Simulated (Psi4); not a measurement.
# PBE/def2-SVP (sweep point 4) run of P2H2 (phosphanylidenephosphane)

What is the vertical ionisation energy of P2H2 (phosphanylidenephosphane) at PBE/def2-SVP (sweep point 4)? 

The calculation is run with Psi4 1.11.

### Step 1. The system as given

The species is P2H2 (4 atoms), meant as a singlet with charge 0. As SMILES, `[H]/P=P/[H]`. Geometry: relaxed at GFN2-xTB.

Bond lengths: P1–P2 2.016 Å, P1–H3 1.403 Å, P2–H4 1.403 Å. Angles: P1–P2–H4 94.8°, P2–P1–H3 94.8°.

### Step 2. The energy at PBE/def2-SVP (sweep point 4)

Input file job.inp:

```
memory 1600 MB

molecule m {
  0 1
  P     -0.024370    -1.003630     0.088350
  P      0.024420     1.003540    -0.088260
  H      1.037260    -1.067570     1.003320
  H     -1.037310     1.067660    -1.003410
  symmetry c1
}

set puream true
set scf_type pk
set dft_radial_points 99
set dft_spherical_points 590

energy_value, wavefunction = energy('pbe/def2-SVP', return_wfn=True)
```

On the command line:

```sh
$ psi4 -i job.inp -o job.out -n 1
```

job.out:

```text
[...]
  Running in c1 symmetry.
[...]
  Nuclear repulsion =   76.759456495580409
[...]
  Multiplicity = 1
[...]
  Nalpha       = 16
  Nbeta        = 16
[...]
    Number of basis functions: 46
[...]
   @RKS iter   1:  -683.28952688197649   -1.46494e-01   6.09281e-03 ADIIS/DIIS
[...]
   @RKS iter   8:  -683.34544401500204   -1.66779e-10   4.88317e-08 DIIS
[...]
    Orbital Energies [Eh]
    ---------------------
    Doubly Occupied:
       1A    -76.301913     2A    -76.301801     3A     -6.320410
       4A     -6.320318     5A     -4.542840     6A     -4.542784
       7A     -4.541090     8A     -4.540648     9A     -4.537845
      10A     -4.537355    11A     -0.633214    12A     -0.495442
      13A     -0.323871    14A     -0.323841    15A     -0.253008
      16A     -0.228303
[...]
  @RKS Final Energy:  -683.34544401500204
   => Energetics <=
    Nuclear Repulsion Energy =             76.7594564955804088
    One-Electron Energy =               -1097.5351513658265503
    Two-Electron Energy =                 384.2877110450972395
    DFT Exchange-Correlation Energy =     -46.8574601898531000
    Empirical Dispersion Energy =           0.0000000000000000
    VV10 Nonlocal Energy =                  0.0000000000000000
    Total Energy =                       -683.3454440150020446
[...]
 Multipole Moments:
 ------------------------------------------------------------------------------------
     Multipole            Electronic (a.u.)      Nuclear  (a.u.)        Total (a.u.)
 ------------------------------------------------------------------------------------
 L = 1.  Multiply by 2.5417464519 to convert [e a0] to [Debye]
 Dipole X            :          0.0001500           -0.0000937            0.0000563
 Dipole Y            :         -0.0001985            0.0001686           -0.0000299
 Dipole Z            :          0.0002198           -0.0001686            0.0000511
 Magnitude           :                                                    0.0000817
[...]
```

It took 6.9 s on 1 thread of AMD EPYC 7R43 (Zen 3), shared host; peak memory 0.47 GiB.

### Step 3. The doublet cation at the same level

Input file calc.in:

```
memory 1600 mb

molecule {
  1 2
  P     -0.024370    -1.003630     0.088350
  P      0.024420     1.003540    -0.088260
  H      1.037260    -1.067570     1.003320
  H     -1.037310     1.067660    -1.003410
  symmetry c1
}

set {
  reference uks
  puream true
  scf_type pk
  dft_radial_points 99
  dft_spherical_points 590
  maxiter 150
}

E, wfn = energy("pbe/def2-SVP", return_wfn=True)
```

On the command line:

```sh
$ psi4 calc.in calc.out -n 1
```

calc.out:

```text
[...]
  Running in c1 symmetry.
[...]
  Nuclear repulsion =   76.759456495580409
[...]
  Multiplicity = 2
[...]
  Nalpha       = 16
  Nbeta        = 15
[...]
    Number of basis functions: 46
[...]
   @UKS iter   1:  -682.97575071153483    1.67282e-01   3.77224e-03 DIIS/ADIIS
[...]
   @UKS iter   8:  -682.99506386206849   -6.96327e-08   6.83999e-07 DIIS
[...]
   @S^2 Observed:                7.543484904E-01
[...]
    Orbital Energies [Eh]
    ---------------------
    Alpha Occupied:
       1A    -76.594804     2A    -76.594693     3A     -6.611171
       4A     -6.611082     5A     -4.834819     6A     -4.833996
       7A     -4.831988     8A     -4.831930     9A     -4.829194
      10A     -4.829074    11A     -0.904673    12A     -0.764756
      13A     -0.598477    14A     -0.584241    15A     -0.513961
      16A     -0.506899
    Alpha Virtual:
      17A     -0.389162    18A     -0.249536    19A     -0.229143
      20A     -0.186773    21A     -0.018923    22A      0.045495
      23A      0.050398    24A      0.069991    25A      0.088654
[...]
  @UKS Final Energy:  -682.99506386206849
   => Energetics <=
    Nuclear Repulsion Energy =             76.7594564955804088
    One-Electron Energy =               -1088.5917235028300638
    Two-Electron Energy =                 375.3871373608670865
    DFT Exchange-Correlation Energy =     -46.5499342156859086
    Empirical Dispersion Energy =           0.0000000000000000
    VV10 Nonlocal Energy =                  0.0000000000000000
    Total Energy =                       -682.9950638620684913
[...]
 Multipole Moments:
 ------------------------------------------------------------------------------------
     Multipole            Electronic (a.u.)      Nuclear  (a.u.)        Total (a.u.)
 ------------------------------------------------------------------------------------
 L = 1.  Multiply by 2.5417464519 to convert [e a0] to [Debye]
 Dipole X            :          0.0000925           -0.0000937           -0.0000012
 Dipole Y            :         -0.0001126            0.0001686            0.0000560
 Dipole Z            :          0.0001084           -0.0001686           -0.0000603
 Magnitude           :                                                    0.0000823
[...]
```

Run time: 9 s. Hardware: 1 thread of AMD EPYC 7R43 (Zen 3), shared host; peak memory 0.47 GiB.

### Step 4. Results

Level: PBE/def2-SVP (sweep point 4).

| quantity | value |
| --- | --- |
| singlet P2H2: total energy | -683.34544 Eh |
| singlet P2H2: dipole moment | 0.00 D |
| singlet P2H2: HOMO energy | -6.21 eV |
| singlet P2H2: LUMO energy | -3.56 eV |
| singlet P2H2: HOMO–LUMO gap | 2.65 eV |
| doublet cation: total energy | -682.99506 Eh |
| doublet cation: HOMO energy (highest over α and β) | -13.64 eV |
| doublet cation: LUMO energy (lowest over α and β) | -12.82 eV |
| doublet cation: ⟨S²⟩ | 0.754 |
| vertical ionisation energy (to the doublet cation) | 9.534 eV |

**Reading.** The vertical ionisation energy comes to 9.53 eV (920 kJ/mol). −ε(HOMO) before ionisation, 6.21 eV, is 3.32 eV below this ionisation energy.
